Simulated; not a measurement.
# One shape, several levels: BH3F− (SMILES [H][B-]([H])([H])F)

Aim: a comparison of 3 runs (B2PLYP/STO-3G, UMP2/STO-3G, CCSDTQ/STO-3G) of BH3F−. 

The calculation is run with an electronic-structure code.

3 further runs of the same task are left out: 2 that didn't finish, 1 set aside as unsound or not needed.

## 1. The structure to begin with

BH3F− has 5 atoms, charge -1, and is taken as a singlet. SMILES: `[H][B-]([H])([H])F`. The H5–B1 distance was set to 1.533 Å, away from the relaxed value.

Bond lengths: B1–F2 1.447 Å, B1–H3 1.227 Å, B1–H4 1.228 Å. Angles: F2–B1–H3 108.4°, F2–B1–H4 108.4°, H3–B1–H4 110.5°.

## 2. A single-point energy at B2PLYP/STO-3G (run 1)

Input file run.yaml:

```yaml
crystal:
  periodic: [false, false, false]
  atoms:
    - {symbol: B, position_ang: [0.144968, 0.251377, 0.042004]}
    - {symbol: F, position_ang: [0.157818, 0.230077, 1.488364]}
    - {symbol: H, position_ang: [1.305388, 0.262737, -0.355136]}
    - {symbol: H, position_ang: [-0.445232, 1.263667, -0.325006]}
    - {symbol: H, position_ang: [-0.581670, -1.003790, -0.453700]}
basis:
  gaussian: {orbitals: STO-3G}
total_charge: -1
hamiltonian: {xc: {name: B2PLYP}}
correlation: {frozen_orbitals: {B: 1, F: 1, H: 0}}
accuracy: high
```

Launch:

```console
$ dft run run.yaml --threads 1 --pin off --max-ram 2610MiB --events-out events.jsonl --progress --plain --runs-dir runs
```

The log of the run:

```text
Warning: RAYON_NUM_THREADS=1 ignored (pool sized by the plan → 1); use --threads N
Functional definition: B2PLYP
  name "B2PLYP"
  parameter a = 0.53
  parameter c = 0.27
  exchange = (1 - a)*b88_x + a*exact_x
  correlation = (1 - c)*lyp_c + c*(mp2_os + mp2_ss)
207 factors; integrals over basis functions are off by at most 1.1e-8 eV
mean field evaluation 1: about -3384.3910 eV, gradient 1.5e1 eV
mean field evaluation 2: about -3384.3978 eV, gradient 1.5e1 eV
mean field evaluation 4: about -3385.5573 eV, gradient 6.3e-1 eV
mean field evaluation 8: about -3385.5561 eV, gradient 2.4e-3 eV
mean field evaluation 16: about -3385.5561 eV, gradient 3.7e-8 eV
mean field -3385.55607197 eV, -124.4168908326 hartree, gradient 3.7e-8 eV, S^2 0.000000; 0 other end points of the search recorded, 0 dependent functions left out
2 core orbitals not correlated: weight in the atoms' cores, before any rotation towards them, 1.000 or more for the frozen orbitals, at most 0.000 for the correlated occupied ones
reference -3385.55608613 eV, -124.4168913531 hartree; 7, 7 occupied and 4, 4 virtual orbitals, 207 factors
second order -2.22191962 eV of doubles, -0.00000000 eV of singles
Total energy: -3386.15600443 eV, -124.4389379438 hartree
```

It took 0.91 s on 1 thread of Arm Neoverse V1, shared host.

## 3. A single-point energy at UMP2/STO-3G (run 2)

Input file molecule.yaml:

```yaml
basis:
  gaussian:
    orbitals: STO-3G
crystal:
  periodic: [false, false, false]
  atoms:
    - {symbol: B, position_ang: [0.144968, 0.251377, 0.042004]}
    - {symbol: F, position_ang: [0.157818, 0.230077, 1.488364]}
    - {symbol: H, position_ang: [1.305388, 0.262737, -0.355136]}
    - {symbol: H, position_ang: [-0.445232, 1.263667, -0.325006]}
    - {symbol: H, position_ang: [-0.581670, -1.003790, -0.453700]}
total_charge: -1
magnetization:
  spin_polarized: true
  initial_magnetization: 0
correlation:
  method: mp2
  frozen_orbitals: {B: 1, F: 1, H: 0}
accuracy: high
```

Launch:

```console
$ dft run molecule.yaml --threads 1 --pin off --max-ram 2610MiB --events-out events.jsonl --progress --plain --runs-dir runs
```

The log of the run:

```text
Warning: RAYON_NUM_THREADS=1 ignored (pool sized by the plan → 1); use --threads N
Functional definition: HF
  name "HF"
  exchange = exact_x
  correlation = 0
207 factors; integrals over basis functions are off by at most 1.1e-8 eV
mean field evaluation 1: about -3373.1207 eV, gradient 1.1e1 eV
mean field evaluation 2: about -3373.1815 eV, gradient 1.1e1 eV
mean field evaluation 4: about -3374.3581 eV, gradient 6.1e-1 eV
mean field evaluation 8: about -3374.3601 eV, gradient 6.2e-6 eV
mean field -3374.36009100 eV, -124.0054461209 hartree, gradient 7.9e-9 eV, S^2 0.000000; 0 other end points of the search recorded, 0 dependent functions left out
2 core orbitals not correlated: weight in the atoms' cores, before any rotation towards them, 1.000 or more for the frozen orbitals, at most 0.000 for the correlated occupied ones
reference -3374.36009100 eV, -124.0054461209 hartree; 7, 7 occupied and 4, 4 virtual orbitals, 207 factors
second order -1.66537912 eV of doubles, -0.00000000 eV of singles
Total energy: -3376.02547012 eV, -124.0666476746 hartree
```

Run time: 0.08 s. Hardware: 1 thread of Arm Neoverse V1, shared host.

## 4. A single-point energy at CCSDTQ/STO-3G (run 3)

run.yaml: that of step 2 with these lines changed.

```diff
@@ -11,4 +11,4 @@
 total_charge: -1
-hamiltonian: {xc: {name: B2PLYP}}
-correlation: {frozen_orbitals: {B: 1, F: 1, H: 0}}
+correlation: {method: ccsdtq, frozen_orbitals: {B: 1, F: 1, H: 0}}
 accuracy: high
+scf: {omitted_lower_state_checks: [cluster_reference, increment]}
```

Launch:

```console
$ dft run run.yaml --threads 1 --pin off --max-ram 2610MiB --events-out events.jsonl --progress --plain --runs-dir runs
```

The log of the run (excerpt; [...] marks lines left out):

```text
Warning: RAYON_NUM_THREADS=1 ignored (pool sized by the plan → 1); use --threads N
[... 2 set-up lines as earlier in the session ...]
[...]
207 factors; integrals over basis functions are off by at most 1.1e-8 eV
[...]
mean field -3374.36009100 eV, -124.0054461209 hartree, gradient 1.8e-8 eV, S^2 0.000000; 0 other end points of the search recorded, 0 dependent functions left out
2 core orbitals not correlated: weight in the atoms' cores, before any rotation towards them, 1.000 or more for the frozen orbitals, at most 0.000 for the correlated occupied ones
reference -3374.36009100 eV, -124.0054461209 hartree; 7, 7 occupied and 4, 4 virtual orbitals, 207 factors
second order -1.66537912 eV of doubles, -0.00000000 eV of singles
cycle   1  -2.07027839 eV  change   -4.0e-1 eV  update   6.0e-2
[...]
cycle  23  -2.35842410 eV  change  -1.3e-10 eV  update  5.8e-10
Total energy: -3376.71851510 eV, -124.0921166080 hartree
Checks for a lower state left out: cluster_reference, increment
```

Run time: 2.7 s. Hardware: 1 thread of Arm Neoverse V1, shared host; peak memory 0.1 GiB.

## 5. The series

```csv
run,level,energy (Eh),wall time
1,B2PLYP/STO-3G,-124.438938,0.91 s
2,UMP2/STO-3G,-124.066648,0.08 s
3,CCSDTQ/STO-3G,-124.092117,2.7 s
```

## 6. Outcome

```
                                          quantity          value
                               run 3: total energy  -124.09212 Eh
run 3: correlation energy (2 core orbitals frozen)      -86.7 mEh
                              run 3: T1 diagnostic          0.008
```

In words: In runs 1, 2, 3 the basis is minimal, so the values are rough. All runs together took 3.7 s, the longest 2.7 s.
